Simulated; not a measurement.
Diatomic S$_{2}$, multiplicity 3 (the spin of the measured ground state).

D_e counts from the fitted minimum to each atom's lowest state at the same level, without counterpoise.

Correlated levels freeze the cores.

The values were computed with an electronic-structure code. Each number belongs to the level named beside it.

```csv
level,bond energy D_e (kJ/mol)
SVWN5/def2-TZVPP,565.0
BHLYP/def2-TZVPP,388.2
CAM-B3LYP/def2-TZVPP,419.6
B2PLYP/def2-TZVPP,426.9
CCSD/def2-TZVPP,(withheld)
CCSD/def2-QZVPP,389.3
CCSD(T)/aug-cc-pV(T+d)Z,(withheld)
CCSD(T)/aug-cc-pV(Q+d)Z,420.2
CCSD(T)/def2-QZVPP,417.6
```

Problem. Complete the blanks.

Solution. 
- CCSD/def2-TZVPP, bond energy D_e (kJ/mol): 371.6
- CCSD(T)/aug-cc-pV(T+d)Z, bond energy D_e (kJ/mol): 403.4
